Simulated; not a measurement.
Born–Oppenheimer molecular dynamics of C2F (3 atoms, charge -1, multiplicity 1). It starts from a relaxed structure.

Theory: RKS PBE-D4/def2-SVP.

```
ensemble                      : NVE (velocity Verlet)
time step                     : 12 fs
steps asked                   : 120
starting velocities drawn for : 300 K
seed                          : 169526
```

First frame:

```xyz
3
Properties=species:S:1:pos:R:3
C 0.530 1.107 0.414
C 0.012 0.024 0.009
F -0.542 -1.132 -0.423
```

(1) What does the run give?

(2) What happens to the structure?

(3) How do temperature and energy run in time?

## Answers

(1) The run went to its last step.

```yaml
steps_done: 120
time_covered: 1440 fs
mean_temperature_over_the_second_half: 338635965839 K
spread_of_the_potential_energy_over_the_second_half: 0.0 meV per atom
mean_potential_energy_of_the_second_half_above_the_start: 4654.3 meV per atom
```

The conserved energy changed by up to 1.5e+10 meV per atom, so the integration failed: the time step of 12 fs is too long for the fastest motions that this run met, and the later frames carry no physical meaning.

(2) Parted: C1–C2 1.27 → 531047.11 Å, C2–F3 1.35 → 265510.16 Å. It ends as C + C + F (total charge -1). Pairs count as bonded within 1.25 times the sum of covalent radii (0.12 Å more for H–H). This is one draw of velocities; another would differ in detail.

(3) 
| time (fs) | T (K) | potential energy less start (eV) | conserved less start (meV/atom) |
| --- | --- | --- | --- |
| 0.0 | 300 | 0.000 | 0.00 |
| 72.0 | 338635965835 | 13.963 | 14590699502.26 |
| 144.0 | 338635965838 | 13.963 | 14590699502.26 |
| 216.0 | 338635965838 | 13.963 | 14590699502.26 |
| 288.0 | 338635965838 | 13.963 | 14590699502.26 |
| 360.0 | 338635965839 | 13.963 | 14590699502.26 |
| 432.0 | 338635965839 | 13.963 | 14590699502.26 |
| 504.0 | 338635965839 | 13.963 | 14590699502.26 |
| 576.0 | 338635965839 | 13.963 | 14590699502.26 |
| 648.0 | 338635965839 | 13.963 | 14590699502.26 |
| 720.0 | 338635965839 | 13.963 | 14590699502.26 |
| 792.0 | 338635965839 | 13.963 | 14590699502.26 |
| 864.0 | 338635965839 | 13.963 | 14590699502.26 |
| 936.0 | 338635965839 | 13.963 | 14590699502.26 |
| 1008.0 | 338635965839 | 13.963 | 14590699502.26 |
| 1080.0 | 338635965839 | 13.963 | 14590699502.26 |
| 1152.0 | 338635965839 | 13.963 | 14590699502.26 |
| 1224.0 | 338635965839 | 13.963 | 14590699502.26 |
| 1296.0 | 338635965839 | 13.963 | 14590699502.26 |
| 1368.0 | 338635965839 | 13.963 | 14590699502.26 |
| 1440.0 | 338635965839 | 13.963 | 14590699502.26 |

The run took 16 s on 1 thread of Intel(R) Xeon(R) Platinum 8375C CPU @ 2.90GHz (Ice Lake), on a shared host, peak memory 0.1 GiB.
